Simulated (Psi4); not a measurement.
**MP3/6-31G(d) (spherical functions) run of C4H8 (cis-2-butene)**

What is the vertical ionisation energy of C4H8 (cis-2-butene) at MP3/6-31G* (spherical functions)? 

The results are computed with Psi4 1.11.

### Step 1. The structure to begin with

C4H8 has 12 atoms, charge 0, and is taken as a singlet. As SMILES, `C/C=C\C`. The shape is that of a PBE0-D4/def2-TZVP optimisation.

Bond lengths: C1–C2 1.491 Å, C2–C3 1.330 Å, C3–C4 1.491 Å, C1–H5 1.095 Å, C1–H6 1.095 Å, C1–H7 1.090 Å, C2–H8 1.088 Å, C3–H9 1.088 Å, C4–H10 1.095 Å, C4–H11 1.090 Å, C4–H12 1.095 Å. Some angles: C1–C2–C3 127.6°, C2–C3–C4 127.6°, C1–C2–H8 115.2°, C3–C2–H8 117.2°, C2–C1–H5 110.7°, C2–C1–H6 110.7°, C2–C1–H7 112.9°, C2–C3–H9 117.2°, C4–C3–H9 115.2°, C3–C4–H10 110.7°.

### Step 2. A single-point energy at MP3/6-31G(d) (spherical functions)

input.json reads:

```json
{
 "schema_name": "qcschema_input",
 "schema_version": 1,
 "molecule": {
  "schema_name": "qcschema_molecule",
  "schema_version": 2,
  "symbols": ["C", "C", "C", "C", "H", "H", "H", "H", "H", "H", "H", "H"],
  "geometry": [-1.9312812, 2.38067697, -0.19290324, -1.27467696, 0.18441837, 1.44541372, 0.52099749, -1.53241671, 1.06212057, 2.32050809, -1.68484202, -1.10057649, -3.90118841, 2.26706664, -0.8149066, -1.7470896, 4.15575341, 0.85372157, -0.74562924, 2.51203183, -1.87209498, -2.4136149, -0.01260447, 3.14552472, 0.72223443, -3.01135417, 2.47586248, 2.1162098, -3.48631793, -2.09733144, 2.05670232, -0.17094463, -2.47229089, 4.27684706, -1.6014862, -0.43255831],
  "molecular_charge": 0,
  "molecular_multiplicity": 1,
  "fix_symmetry": "c1",
  "fix_com": true,
  "fix_orientation": true
 },
 "driver": "energy",
 "model": {
  "method": "mp3",
  "basis": "6-31G*"
 },
 "keywords": {
  "puream": true,
  "e_convergence": 1e-09,
  "d_convergence": 1e-08,
  "scf_type": "pk",
  "num_frozen_docc": 4,
  "mp_type": "conv"
 }
}
```

Started as:

```
$ psi4 --qcschema input.json -n 1 --memory 2200MB
```

stdout:

```text
[...]
  Running in c1 symmetry.
[...]
  Nuclear repulsion =  117.996749242944063
[...]
  Multiplicity = 1
[...]
  Nalpha       = 16
  Nbeta        = 16
[...]
    Number of basis functions: 72
[...]
   @RHF iter   1:  -156.00178805839687   -7.48010e-01   5.30404e-03 ADIIS/DIIS
[...]
   @RHF iter  10:  -156.10638648683729   -3.78009e-12   4.02856e-09 DIIS
[...]
    Orbital Energies [Eh]
    ---------------------
    Doubly Occupied:
       1A    -11.219561     2A    -11.217903     3A    -11.212927
       4A    -11.212913     5A     -1.076183     6A     -0.977642
       7A     -0.891220     8A     -0.717367     9A     -0.650723
      10A     -0.570659    11A     -0.569711    12A     -0.550748
      13A     -0.533288    14A     -0.509608    15A     -0.469828
      16A     -0.338240
[...]
  @RHF Final Energy:  -156.10638648683729
   => Energetics <=
    Nuclear Repulsion Energy =            117.9967492429440625
    One-Electron Energy =                -442.7692330975208961
    Two-Electron Energy =                 168.6660973677395248
    Total Energy =                       -156.1063864868372946
[...]
 Multipole Moments:
 ------------------------------------------------------------------------------------
     Multipole            Electronic (a.u.)      Nuclear  (a.u.)        Total (a.u.)
 ------------------------------------------------------------------------------------
 L = 1.  Multiply by 2.5417464519 to convert [e a0] to [Debye]
 Dipole X            :          1.8358207           -1.8222440            0.0135767
 Dipole Y            :          3.2853033           -3.2608359            0.0244674
 Dipole Z            :         -6.1162368            6.0702539           -0.0459828
 Magnitude           :                                                    0.0538275
[...]
	SCS-MP2 Total Energy (a.u.)        :  -156.61609833778689
	SOS-MP2 Total Energy (a.u.)        :  -156.61531188157625
[...]
	SOS-PI-MP2 Total Energy (a.u.)     :  -156.65445998886383
[...]
	MP2 Total Energy (a.u.)            :  -156.61767125020822
[...]
	SCS-MP3 Total Energy (a.u.)        :  -156.62619382646986
[...]
	MP3 Total Energy (a.u.)            :  -156.65805320494010
[...]
```

The result, in JSON:

```text
{
 "driver": "energy",
 "model": {
  "method": "mp3",
  "basis": "6-31G*"
 },
 "success": true,
 "return_result": -156.6580532049401,
 "properties": {
  "calcinfo_nbasis": 72,
  "calcinfo_nmo": 72,
  "calcinfo_nalpha": 16,
  "calcinfo_nbeta": 16,
  "calcinfo_natom": 12,
  "nuclear_repulsion_energy": 117.99674924294406,
  "return_energy": -156.6580532049401,
  "scf_one_electron_energy": -442.7692330975209,
  "scf_two_electron_energy": 168.66609736773952,
  "scf_dipole_moment": [0.013576720125872743, 0.02446741662821328, -0.045982840361565636],
  "scf_total_energy": -156.1063864868373,
  "scf_iterations": 10,
  "mp2_same_spin_correlation_energy": -0.11980369049482278,
  "mp2_opposite_spin_correlation_energy": -0.39148107287610756,
  "mp2_singles_energy": 0.0,
  "mp2_doubles_energy": -0.5112847633709303,
  "mp2_correlation_energy": -0.5112847633709237,
  "mp2_total_energy": -156.61767125020822
 }
}
```

Wall time 3.6 s (1 thread of Intel Xeon 6975P-C (Granite Rapids), shared host); peak memory 0.39 GiB.

### Step 3. The doublet cation

job.in reads:

```
memory 2.2 GB

molecule molecule1 {
  1 2
  C     -1.93128120     2.38067697    -0.19290324
  C     -1.27467696     0.18441837     1.44541372
  C      0.52099749    -1.53241671     1.06212057
  C      2.32050809    -1.68484202    -1.10057649
  H     -3.90118841     2.26706664    -0.81490660
  H     -1.74708960     4.15575341     0.85372157
  H     -0.74562924     2.51203183    -1.87209498
  H     -2.41361490    -0.01260447     3.14552472
  H      0.72223443    -3.01135417     2.47586248
  H      2.11620980    -3.48631793    -2.09733144
  H      2.05670232    -0.17094463    -2.47229089
  H      4.27684706    -1.60148620    -0.43255831
  units bohr
  symmetry c1
  no_reorient
  no_com
}

set {
  reference uhf
  puream true
  e_convergence 1e-09
  d_convergence 1e-08
  scf_type pk
  num_frozen_docc 4
  maxiter 100
  mp_type conv
}

energy_value, wavefunction = energy('mp3/6-31G*', return_wfn=True)
```

Started as:

```
$ psi4 -i job.in -o job.out -n 1
```

job.out:

```text
[...]
  Running in c1 symmetry.
[...]
  Nuclear repulsion =  117.996749242944063
[...]
  Multiplicity = 2
[...]
  Nalpha       = 16
  Nbeta        = 15
[...]
    Number of basis functions: 72
[...]
   @UHF iter   1:  -155.73151589657803   -4.77738e-01   4.20423e-03 DIIS/ADIIS
[...]
   @UHF iter  13:  -155.81877237354118   -1.27898e-11   8.88338e-09 DIIS
[...]
   @S^2 Observed:                7.551286268E-01
[...]
    Orbital Energies [Eh]
    ---------------------
    Alpha Occupied:
       1A    -11.539742     2A    -11.537971     3A    -11.428313
       4A    -11.428296     5A     -1.388345     6A     -1.219354
       7A     -1.147603     8A     -0.977720     9A     -0.927244
      10A     -0.826544    11A     -0.817976    12A     -0.770076
      13A     -0.759255    14A     -0.748521    15A     -0.715741
      16A     -0.653302
    Alpha Virtual:
      17A     -0.107347    18A      0.034745    19A      0.064166
      20A      0.103153    21A      0.120483    22A      0.122941
      23A      0.128136    24A      0.152089    25A      0.164002
[...]
  @UHF Final Energy:  -155.81877237354118
   => Energetics <=
    Nuclear Repulsion Energy =            117.9967492429440625
    One-Electron Energy =                -434.7322995506017378
    Two-Electron Energy =                 160.9167779341164817
    Total Energy =                       -155.8187723735411794
  UHF NO Occupations:
  HONO-2 :   14  A 1.9993959
  HONO-1 :   15  A 1.9991541
  HONO-0 :   16  A 1.0000000
  LUNO+0 :   17  A 0.0008459
  LUNO+1 :   18  A 0.0006041
[...]
 Multipole Moments:
 ------------------------------------------------------------------------------------
     Multipole            Electronic (a.u.)      Nuclear  (a.u.)        Total (a.u.)
 ------------------------------------------------------------------------------------
 L = 1.  Multiply by 2.5417464519 to convert [e a0] to [Debye]
 Dipole X            :          1.6039150           -1.8222440           -0.2183290
 Dipole Y            :          2.8705719           -3.2608359           -0.3902639
 Dipole Z            :         -5.3450210            6.0702539            0.7252329
 Magnitude           :                                                    0.8520189
[...]
	SCS-MP2 Total Energy (a.u.)        :  -156.28515822827686
	SOS-MP2 Total Energy (a.u.)        :  -156.28493163413057
[...]
	SOS-PI-MP2 Total Energy (a.u.)     :  -156.32079003879127
[...]
	MP2 Total Energy (a.u.)            :  -156.28561141656945
[...]
	SCS-MP3 Total Energy (a.u.)        :  -156.29664406343204
[...]
	MP3 Total Energy (a.u.)            :  -156.33155475719019
[...]
```

It took 5.7 s on 1 thread of Intel Xeon 6975P-C (Granite Rapids), shared host; peak memory 0.39 GiB.

### Step 4. Results

At MP3/6-31G* (spherical functions), 4 core orbitals frozen:

| quantity | value |
| --- | --- |
| singlet C4H8: total energy | -156.65805 Eh |
| singlet C4H8: HOMO energy (Hartree–Fock orbitals) | -9.20 eV |
| singlet C4H8: LUMO energy (Hartree–Fock orbitals) | 5.38 eV |
| singlet C4H8: HOMO–LUMO gap (Hartree–Fock orbitals) | 14.59 eV |
| singlet C4H8: correlation energy (4 core orbitals frozen) | -551.7 mEh |
| doublet cation: total energy | -156.33155 Eh |
| doublet cation: HOMO energy (Hartree–Fock orbitals) (highest over α and β) | -17.78 eV |
| doublet cation: LUMO energy (Hartree–Fock orbitals) (lowest over α and β) | -6.48 eV |
| doublet cation: correlation energy (4 core orbitals frozen) | -512.8 mEh |
| doublet cation: ⟨S²⟩ of the reference determinant | 0.755 |
| vertical ionisation energy (to the doublet cation) | 8.884 eV |

In words: Removing an electron at fixed nuclei costs 8.88 eV (857 kJ/mol). With no_com the log's rotational constants are taken about the origin, not the centre of mass, so they aren't the molecule's.
